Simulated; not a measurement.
Mulliken charges of C2H2ClFO (`FC1(Cl)CO1`) from B3LYP/def2-TZVPP (PBE0-D4/def2-TZVP geometry).

```tsv
atom	x (Å)	y (Å)	z (Å)	charge (e)
F1	0.111	-1.089	1.394	-0.176
C2	0.121	-0.611	0.145	0.357
Cl3	-0.294	-1.878	-0.981	-0.085
C4	-0.159	0.785	-0.108	-0.044
O5	1.167	0.193	-0.168	-0.281
H6	-0.317	1.445	0.739	0.116
H7	-0.567	1.088	-1.066	0.114
```

Q: By hand: the dipole of these point charges (1 e Å = 4.8032 D).

A: Σ q r = (-0.374, 0.336, -0.094) e Å, of length 0.511 e Å = 2.45 D.

Q: How does the dipole of the full density compare? (Best estimate.)

A: The calculation gave: (-0.296, 0.355, -0.075) e Å, 2.25 D; the point charges give 1.09 times that, at 8° from its direction.

Point charges leave out the atoms' own dipoles, such as those of lone pairs, and Mulliken's split depends on the basis, so the close match here is no proof of good charges.

B3LYP here is the variant with VWN-RPA as its local correlation; programs differ in this.

Wall times of runs on this molecule (7 atoms): PBE0-D4/def2-TZVPP single point, 3.1 s; PBE0-D4/def2-TZVP relaxation, 35 s; PBE0-D4/def2-TZVP vibrational analysis, 2 min. They ran on 2 threads of Arm Neoverse V1. The hosts were shared, so the times are rough. The program was a development build.
